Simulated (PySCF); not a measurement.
Species: C5H7N.
SMILES: `Cn1cccc1`

The calculation used PySCF, PBE0-D3(BJ)/def2-SVP geometry optimisation, gas phase.

Take the most abundant isotopes and a rigid rotor. 

Question: What are A, B and C (MHz)?

Answer: Ia = 57.92, Ib = 141.26, Ic = 195.88 u·Å²; 505379 MHz·u·Å²/I gives A = 8726, B = 3578, C = 2580 MHz.

Question: What kind of rotor is it?

Answer: An asymmetric top; Ray's κ = -0.675.

Question: Is it planar, by Δ = Ic − Ia − Ib?

Answer: Not planar: Δ = Ic − Ia − Ib = -3.30 u·Å². For a rigid frame Δ = −2 Σ m c², so Σ m c² = 1.65 u·Å² lies off the ab plane: 1.62 from hydrogen and 0.03 from heavier atoms. The atom farthest from that plane is 1.06 Å away.

Question: Give the other two planar moments, Paa and Pbb, and the rms extents of the mass along the axes.

Answer: Paa = Σ m a² = (Ib + Ic − Ia)/2 = 139.61 and Pbb = Σ m b² = (Ia + Ic − Ib)/2 = 56.27 u·Å². With the mass M = 81.06 u, the rms extents √(P/M) along a, b and c are 1.31, 0.83, 0.14 Å.

Question: List the rotational levels J(Ka,Kc) to J = 5 (cm⁻¹).

Answer: Above 0(0,0):
J = 1: 1(0,1) 0.2054, 1(1,1) 0.3771, 1(1,0) 0.4104
J = 2: 2(0,2) 0.6118, 2(1,2) 0.7547, 2(1,1) 0.8545, 2(2,1) 1.3697, 2(2,0) 1.3741
J = 3: 3(0,3) 1.2110, 3(1,3) 1.3184, 3(1,2) 1.5177, 3(2,2) 1.9859, 3(2,1) 2.0073, 3(3,1) 2.9303, 3(3,0) 2.9307
J = 4: 4(0,4) 1.9927, 4(1,4) 2.0657, 4(1,3) 2.3959, 4(2,3) 2.8041, 4(2,2) 2.8654, 4(3,2) 3.7597, 4(3,1) 3.7623, 4(4,1) 5.0714, 4(4,0) 5.0714
J = 5: 5(0,5) 2.9484, 5(1,5) 2.9937, 5(1,4) 3.4829, 5(2,4) 3.8214, 5(2,3) 3.9538, 5(3,3) 4.7984, 5(3,2) 4.8083, 5(4,2) 6.1081, 5(4,1) 6.1084, 5(5,1) 7.7945, 5(5,0) 7.7945
The levels of one J sum to (2J + 1)J(J + 1)(A + B + C)/3.

Question: Which types of transition are allowed, and where do some lines up to J = 5 fall?

Answer: The dipole components are |μa| = 2.24 D, |μb| = 0.01 D, |μc| = 0.01 D. Intensities carry the squares of the components, which stand as 1.00 : 0.00 : 0.00 (a : b : c). Some lines, for components of 0.1 D or more:

| type | branch | J(Ka,Kc) | MHz | lower level (cm⁻¹) |
| --- | --- | --- | --- | --- |
| a | Q | 4(2,2) ← 4(2,3) | 1838 | 2.804 |
| a | Q | 5(2,3) ← 5(2,4) | 3969 | 3.821 |
| a | R | 1(0,1) ← 0(0,0) | 6158 | 0.000 |
| a | Q | 4(1,3) ← 4(1,4) | 9900 | 2.066 |
| a | R | 2(1,1) ← 1(1,0) | 13313 | 0.410 |
| a | R | 3(0,3) ← 2(0,2) | 17962 | 0.612 |
| a | R | 4(0,4) ← 3(0,3) | 23435 | 1.211 |
| a | R | 4(1,3) ← 3(1,2) | 26328 | 1.518 |
| a | R | 5(4,2) ← 4(4,1) | 31080 | 5.071 |
| a | R | 5(4,1) ← 4(4,0) | 31086 | 5.071 |

No frequency check. Zero-point vibration and centrifugal distortion are left out. A rigid rotor knows nothing of internal rotation, which can split or shift real lines. Quadrupole hyperfine structure (14N) is left out.

The run took 41 s on one thread of an Arm Neoverse V1, shared host, and the process peaked at 0.50 GiB of memory. That covers the optimisation of the geometry.
